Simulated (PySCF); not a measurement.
# BPH4 (SMILES BP): MP2/STO-3G

Aim: the vertical singlet–triplet gap of BPH4 at MP2/STO-3G, from 2 runs. 

The results are computed with PySCF 2.14.0.

4 further runs of the same task are left out: 4 set aside as unsound or not needed.

### Step 1. The system as given

The species is BPH4 (6 atoms), meant as a singlet with charge 0. As SMILES, `BP`. The coordinates come from a GFN2-xTB relaxation.

Bond lengths: B1–P2 1.841 Å, B1–H3 1.169 Å, B1–H4 1.169 Å, P2–H5 1.378 Å, P2–H6 1.378 Å. Angles: B1–P2–H5 103.7°, B1–P2–H6 103.7°, P2–B1–H3 119.5°, P2–B1–H4 119.5°, H5–P2–H6 96.8°, H3–B1–H4 120.3°.

### Step 2. A single-point energy at MP2/STO-3G

mol.xyz

```xyz
6
BH4P
B      0.002660    -0.867960     0.118880
P      0.378740     0.928770     0.259630
H     -0.777460    -1.351190     0.842930
H      0.659230    -1.540870    -0.575930
H      0.599110     1.319050    -1.043720
H     -0.862270     1.512200     0.398210
```

input.py

```python
from pyscf import gto, scf, mp

mol = gto.M(
    atom='mol.xyz',
    charge=0,
    basis='sto-3g',
    spin=0,
    max_memory=1860,
    verbose=3,
)

hf = scf.RHF(mol)
hf.conv_tol = 1e-10
hf.kernel()
if not hf.converged:
    hf = hf.newton().run(hf.mo_coeff, hf.mo_occ)

pt = mp.MP2(hf, frozen=6).run()
etot = pt.e_tot
print('E(%s) = %.9f' % ('MP2', etot))
```

On the command line:

```sh
$ OMP_NUM_THREADS=1 python input.py
```

What it wrote:

```text
converged SCF energy = -363.587313889388
E(RMP2) = -363.65876497814  E_corr = -0.0714510887512716
E(SCS-RMP2) = -363.668372891492  E_corr = -0.0810590021038569
E(MP2) = -363.658764978
```

It took 1.1 s on 1 thread of Arm Neoverse N1, shared host; peak memory 0.12 GiB.

### Step 3. The triplet, same level

mol.xyz is that of step 2.

run.py

```python
from pyscf import gto, mp

molecule = gto.M(
    atom='mol.xyz',
    basis='sto-3g',
    verbose=3,
    spin=2,
    max_memory=1860,
    charge=0,
)

myscf = molecule.UHF()
myscf.conv_tol = 1e-10
myscf.kernel()
if not myscf.converged:
    myscf = myscf.newton().run(myscf.mo_coeff, myscf.mo_occ)

pt = mp.MP2(myscf, frozen=6).run()
e_tot = pt.e_tot
print(f'total energy: {e_tot:.8f} hartree')
```

On the command line:

```sh
$ OMP_NUM_THREADS=1 python run.py
```

What it wrote:

```text
WARN: HOMO 0.115340137641072 >= LUMO -0.211465542011155

converged SCF energy = -363.429443744635  <S^2> = 2.013668  2S+1 = 3.0090982
E(UMP2) = -363.488279063284  E_corr = -0.0588353186493229
E(SCS-UMP2) = -363.497376206747  E_corr = -0.0679324621125271
total energy: -363.48827906 hartree
```

Run time: 1.1 s. Hardware: 1 thread of Arm Neoverse N1, shared host; peak memory 0.12 GiB.

### Step 4. Results

At MP2/STO-3G, 6 core orbitals frozen:

| quantity | value |
| --- | --- |
| singlet: total energy | -363.65876 Eh |
| singlet: dipole moment (Hartree–Fock density) | 0.71 D |
| singlet: HOMO energy (Hartree–Fock orbitals) | -7.50 eV |
| singlet: LUMO energy (Hartree–Fock orbitals) | 6.63 eV |
| singlet: HOMO–LUMO gap (Hartree–Fock orbitals) | 14.13 eV |
| singlet: correlation energy (6 core orbitals frozen) | -71.5 mEh |
| triplet: total energy | -363.48828 Eh |
| triplet: dipole moment (Hartree–Fock density) | 5.59 D |
| triplet: HOMO energy (Hartree–Fock orbitals) (highest over α and β) | -3.69 eV |
| triplet: LUMO energy (Hartree–Fock orbitals) (lowest over α and β) | 1.82 eV |
| triplet: correlation energy (6 core orbitals frozen) | -58.8 mEh |
| triplet: ⟨S²⟩ of the reference determinant | 2.014 |
| vertical energy of the triplet above the singlet | 4.639 eV |

In words: At this shape the triplet lies 4.64 eV (448 kJ/mol) above the singlet. In a minimal basis such a difference can be off by several eV, whatever the method. Mulliken charges (singlet) of the mean-field density run from -0.10 on H5 to +0.28 on P2.
